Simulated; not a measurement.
Input (r2SCANh/def2-TZVPD):

Input:
```yaml
crystal:
  periodic: [false, false, false]
  atoms:
    - {symbol: C, position_ang: [1.32387517, -0.33985083, 0.00171701]}
    - {symbol: C, position_ang: [0.13350059, 0.54571857, -0.00149199]}
    - {symbol: N, position_ang: [-1.30429584, -0.04547649, -0.00059978]}
    - {symbol: H, position_ang: [1.36721107, -0.97230732, 0.90415822]}
    - {symbol: H, position_ang: [1.36821965, -0.97747849, -0.89702872]}
    - {symbol: H, position_ang: [0.12900011, 1.20414918, -0.88342468]}
    - {symbol: H, position_ang: [0.12801455, 1.20920228, 0.87663992]}
    - {symbol: H, position_ang: [-1.30375831, -0.68794311, 0.79374403]}
    - {symbol: H, position_ang: [-1.30287079, -0.69249357, -0.79124042]}
basis:
  gaussian:
    orbitals: def2-TZVPD
hamiltonian:
  xc: {name: r2SCANh}
total_charge: -1
output: {forces: true}
```

End of the output:

```
WARN dft: RAYON_NUM_THREADS=4 ignored (pool sized by the plan → 4); use --threads N
Functional definition: r2SCANh
integrals: 0.05 GiB planned
833 factors; their error is unknown
mean field: 0.67 GiB planned
mean field evaluation 1: about -3653.7306 eV, gradient 4.5e1 eV
mean field evaluation 2: about -3629.8166 eV, gradient 8.4e1 eV
mean field evaluation 4: about -3658.8115 eV, gradient 9.5e0 eV
mean field evaluation 8: about -3659.0217 eV, gradient 2.9e-1 eV
mean field evaluation 16: about -3658.9932 eV, gradient 3.3e-4 eV
mean field -3658.99315147 eV, -134.4655181621 hartree, gradient 4.8e-5 eV, S^2 0.000000; 0 other end points of the search recorded, 0 dependent functions left out
the calculation of the forces begins
reference -3658.99316449 eV, -134.4655186403 hartree; 13, 13 occupied and 152, 152 virtual orbitals, 833 factors
Total energy: -3658.99316449 eV, -134.4655186403 hartree
Atom 0 at     1.323875    -0.339851     0.001717 Å, force    -0.172117    -0.028793    -0.000014 eV/Å
Atom 1 at     0.133501     0.545719    -0.001492 Å, force    -0.082783     0.023428    -0.000114 eV/Å
Atom 2 at    -1.304296    -0.045476    -0.000600 Å, force     0.234258    -0.082359     0.000368 eV/Å
Atom 3 at     1.367211    -0.972307     0.904158 Å, force     0.009515     0.021791    -0.036702 eV/Å
Atom 4 at     1.368220    -0.977478    -0.897029 Å, force     0.009474     0.022002     0.036587 eV/Å
Atom 5 at     0.129000     1.204149    -0.883425 Å, force     0.006030    -0.024017     0.039595 eV/Å
Atom 6 at     0.128015     1.209202     0.876640 Å, force     0.006074    -0.024244    -0.039449 eV/Å
Atom 7 at    -1.303758    -0.687943     0.793744 Å, force    -0.005193     0.045927    -0.058995 eV/Å
Atom 8 at    -1.302871    -0.692494    -0.791240 Å, force    -0.005259     0.046265     0.058725 eV/Å
Dipole moment:    -0.678229    -0.059015    -0.000210 e Å
```
